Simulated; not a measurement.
We consider rock-salt SrSe, described by Hartree–Fock (plane waves, PAW).

Settings: plane-wave cutoff 460 eV, 8×8×8 k mesh, Fermi–Dirac smearing 0.01 eV, scalar-relativistic PAW data made under PBE.

The cell has the measured lattice: a = b = c = 6.234 Å, α = β = γ = 90.00°.

**Question.** Give the computed band gap, smallest direct gap on the k points sampled and direct gap at Γ.

**Answer.** 
* **band gap**: 8.88 eV (on the SCF k mesh)
* **smallest direct gap on the k points sampled**: 9.73 eV
* **direct gap at Γ**: 10.17 eV

Note: cell and atoms aren't relaxed at this level (pressure 5.6 GPa).

Spin–orbit coupling is not included.

Computed values are for the static lattice.

The program is a first-principles code.
